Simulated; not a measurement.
`FC1(Cl)CO1` + CH₃SH → `CSC1(F)CO1` + HCl at 400 K and 1 bar (substitution at a C–Cl bond).

Computed with an electronic-structure code on PBE0-D4/def2-TZVP structures; ΔE is electronic, products minus reactants. CCSD(T)/CBS is the MP2 limit (def2-TZVPP, def2-QZVPP) plus CCSD(T) − MP2 in def2-TZVPP, frozen cores. This one scheme is used for every species. One conformer a species, not always the lowest.

| species | CCSD(T)/CBS energy (Eh) | H − E (kJ/mol) | S (J/(mol·K)) |
| --- | --- | --- | --- |
| `FC1(Cl)CO1` | -711.99164 | 129.1 | 317.8 |
| CH₃SH | -438.22835 | 138.7 | 269.4 |
| `CSC1(F)CO1` | -689.85035 | 238.4 | 376.0 |
| HCl | -460.38127 | 29.6 | 195.4 |

H − E and S are ideal-gas, rigid-rotor, harmonic terms from PBE0-D4/def2-TZVP, for one conformer and one mirror image of each species. 1 Eh = 2625.50 kJ/mol, R = 8.31446 J/(mol·K).

Q: By hand: ΔE, ΔH, ΔS and ΔG.

A: ΔE = (-689.85035) + (-460.38127) − (-711.99164) − (-438.22835) = -0.01163 Eh = -30.5 kJ/mol. Δ(H − E) = 238.4 + 29.6 − 129.1 − 138.7 = 0.2, so ΔH = -30.3 kJ/mol. ΔS = 376.0 + 195.4 − 317.8 − 269.4 = -15.8 J/(mol·K). ΔG = -30.3 − 400 × (-15.8)/1000 = -24.0 kJ/mol.

Q: By hand: the equilibrium constant, and the temperature at which ΔG would vanish if ΔH and ΔS stayed fixed.

A: log₁₀ K = −ΔG/(RT ln 10) = 3.1. ΔG = 0 at ΔH/ΔS = 1918 K, though so small a ΔS makes that figure unsure.

ΔH outweighs TΔS. A doubt of 5 kJ/mol in ΔE shifts log₁₀ K by 0.7 here. Other conformers and mirror images would add mixing entropy, several J/(mol·K) or more a flexible species. These are equilibria of isolated gas molecules and say nothing of rates. Largest T1 diagnostic: 0.012 (customary marks: 0.02 for closed shells, 0.045 for open ones).

Wall times of runs on species here (2 to 11 atoms): PBE0-D4/def2-TZVPP single point (4 runs), 0.2 to 3.8 s each; PBE0-D4/def2-TZVP relaxation (4 runs), 0.65 to 43 s each; MP2/def2-QZVPP single point (2 runs), 19 to 31 s each; PBE0-D4/def2-TZVP vibrational analysis (4 runs), 1.5 s to 3.5 min each. They ran on 2 to 4 threads of various Arm Neoverse and Intel Xeon processors (where recorded). Some hosts were shared, and the program was a development build.
